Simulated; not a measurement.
Results of PBE (plane waves, PAW) for chalcopyrite AgGaSe2.

Run with plane-wave cutoff 520 eV, 8×8×8 k mesh, Fermi–Dirac smearing 0.01 eV, no spin polarisation, scalar-relativistic PAW data made under PBE.

Shape and atoms are relaxed at each volume.

Pressure at four volumes; x = ln(V/25.734 Å³). One pressure is withheld.

```tsv
V (Å³/atom)	x	P (GPa)
24.705	-0.0408	2.26
25.734	0.0000	-0.01
26.249	0.0198	-0.95
26.763	0.0392	?
```

Problem. Pass a parabola P(x) through the three rows shown, estimate the bulk modulus and its pressure derivative near zero pressure, and predict the withheld pressure.

Solution. Slopes between the rows: (-0.01 − (2.26))/(0.0000 − (-0.0408)) = -55.64 and (-0.95 − (-0.01))/(0.0198 − (0.0000)) = -47.47 GPa. Their difference over the span 0.0606 is c = 8.17/0.0606 = 134.8 GPa, so P(x) = 2.26 + (-55.64)(x − (-0.0408)) + 134.8 (x − (-0.0408))(x − (0.0000)). At the middle row B = −dP/dx = −[-55.64 + 134.8 × 0.0408] = 50.1 GPa, and B′ = dB/dP = 2c/B = 5.4. At x = 0.0392 the parabola gives -1.77 GPa; the run gives -1.80 GPa. The Birch–Murnaghan fit to the energies at all volumes has B0 = 50.3 GPa and B′ = 4.9.

The program is an electronic-structure code.
